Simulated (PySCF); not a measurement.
Gas-phase reaction: AlCH3 + Al(CH3)3 = Al2H6 + C4H6 (cyclic)

Energies from PySCF, thermal terms from the rigid-rotor harmonic-oscillator model, ideal gas at 1 bar. † marks an energy on the PBE0/def2-TZVP geometry and frequencies; other levels use their own. MP2 freezes the core. 6-31G* has spherical d functions here. All species are closed-shell singlets. Methyl groups turn as free rotors in Al(CH3)3. AlCH3, Al2H6: computed as isolated molecules; such fragments, hydroxides, amides, oligomers or adducts are transient or little studied in the gas. MP2 isn't extrapolated to the basis-set limit; its ΔH°(298 K) is 124.6 kJ in def2-SVP and 155.3 kJ in def2-TZVPP. The harmonic model lacks anharmonicity and excited electronic states, which grow with temperature; levels with a mode under 35 cm⁻¹ are left out.

```csv
level,"ΔE electronic, kJ","ΔH°(298 K), kJ","ΔS°(298 K), J/K","ΔG°(1000 K), kJ"
HF/6-31G*,175,145,-50,194
MP2/def2-SVP†,153,125,-51,175
PBE/def2-TZVP†,181,153,-51,203
PBE0/def2-SVP†,162,134,-51,185
r2SCAN/def2-TZVP†,175,147,-51,197
```
ΔH° is lowest at MP2/def2-SVP† and highest at PBE/def2-TZVP†. No reference value is set beside these.
